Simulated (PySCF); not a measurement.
Species: 2,2-chlorofluoropropane, C₃H₆ClF.
Numbering: `[CH3:1][C:2]([CH3:3])([F:4])[Cl:5]` (hydrogens: H6, H7, H8 on C1; H9, H10, H11 on C3)

The same species was optimised twice, with GFN2-xTB and with PBE0-D3(BJ)/def2-SVP (PySCF), and the same property calculations (PySCF, gas phase) were run on both structures.

```
   coordinate  GFN2-xTB  PBE0-D3(BJ)/def2-SVP  change
    C1–H8 (Å)     1.088                 1.100  +0.012
   C3–H11 (Å)     1.088                 1.101  +0.013
   C3–H10 (Å)     1.086                 1.098  +0.012
    C1–H7 (Å)     1.086                 1.098  +0.012
    C3–H9 (Å)     1.087                 1.098  +0.011
    C1–H6 (Å)     1.087                 1.098  +0.011
    C2–F4 (Å)     1.373                 1.364  -0.009
   C2–Cl5 (Å)     1.803                 1.811  +0.008
    C2–C3 (Å)     1.516                 1.509  -0.007
    C1–C2 (Å)     1.516                 1.509  -0.007
F4–C2–Cl5 (°)     106.1                 107.0    +0.9
 C1–C2–C3 (°)     114.2                 115.1    +0.9
 C2–C1–H7 (°)     110.0                 110.8    +0.8
C2–C3–H10 (°)     110.0                 110.8    +0.8
C3–C2–Cl5 (°)     109.3                 108.7    -0.6
C1–C2–Cl5 (°)     109.2                 108.7    -0.5
 C2–C1–H6 (°)     110.0                 109.6    -0.4
 C3–C2–F4 (°)     108.9                 108.5    -0.4
```

Rotational constants: A = 4831, B = 3149, C = 3047 MHz (GFN2-xTB) against A = 4865, B = 3156, C = 3035 MHz (PBE0-D3(BJ)/def2-SVP). Point groups within 0.08 Å: Cs and Cs. Atoms that the bonding makes alike are paired by their places after alignment.

On the GFN2-xTB structure: HOMO (eV) -8.65 [PBE0/pcSseg-1]; LUMO (eV) 0.75 [PBE0/pcSseg-1]; dipole (D) 2.54 [PBE0/pcSseg-1]; GIAO shielding of C1/C3 (mean) (ppm) 152.2 [PBE0/pcSseg-1]; GIAO shielding of C2 (ppm) 66.3 [PBE0/pcSseg-1]; GIAO shielding of F4 (ppm) 285.5 [PBE0/pcSseg-1]; GIAO shielding of Cl5 (ppm) 630.5 [PBE0/pcSseg-1].

Question: What do these properties become on the PBE0-D3(BJ)/def2-SVP structure?

Answer: 
```json
{"property": "HOMO (eV)", "level": "PBE0/pcSseg-1", "on GFN2-xTB": "-8.65", "on PBE0-D3(BJ)/def2-SVP": "-8.64", "change": "+0.01"}
{"property": "LUMO (eV)", "level": "PBE0/pcSseg-1", "on GFN2-xTB": "0.75", "on PBE0-D3(BJ)/def2-SVP": "0.69", "change": "-0.06"}
{"property": "dipole (D)", "level": "PBE0/pcSseg-1", "on GFN2-xTB": "2.54", "on PBE0-D3(BJ)/def2-SVP": "2.50", "change": "-0.04"}
{"property": "energy, GFN2-xTB geometry as zero (kcal/mol)", "level": "PBE0/pcSseg-1", "on GFN2-xTB": "0.0", "on PBE0-D3(BJ)/def2-SVP": "-0.1", "change": "-0.1"}
{"property": "GIAO shielding of C1/C3 (mean) (ppm)", "level": "PBE0/pcSseg-1", "on GFN2-xTB": "152.2", "on PBE0-D3(BJ)/def2-SVP": "150.6", "change": "-1.6"}
{"property": "GIAO shielding of C2 (ppm)", "level": "PBE0/pcSseg-1", "on GFN2-xTB": "66.3", "on PBE0-D3(BJ)/def2-SVP": "67.2", "change": "+0.9"}
{"property": "GIAO shielding of F4 (ppm)", "level": "PBE0/pcSseg-1", "on GFN2-xTB": "285.5", "on PBE0-D3(BJ)/def2-SVP": "286.6", "change": "+1.1"}
{"property": "GIAO shielding of Cl5 (ppm)", "level": "PBE0/pcSseg-1", "on GFN2-xTB": "630.5", "on PBE0-D3(BJ)/def2-SVP": "624.1", "change": "-6.4"}
```

The heavy atoms differ by 0.012 Å rms after alignment (one structure mirrored). Among all bonds C1–H7, C1–H8, C3–H10 and C3–H11 change most and about equally (+0.012 to +0.013 Å). Changes are differences of the printed values. Neither structure is proved a minimum here.

Wall-clock times with 11 atoms in the input: PBE0/pcSseg-1 NMR shielding (2 runs), 6.5 to 9.3 s each; PBE0-D3(BJ)/def2-SVP geometry optimisation, 27 s. They ran on one thread (processor not recorded). This isn't a like-for-like benchmark.
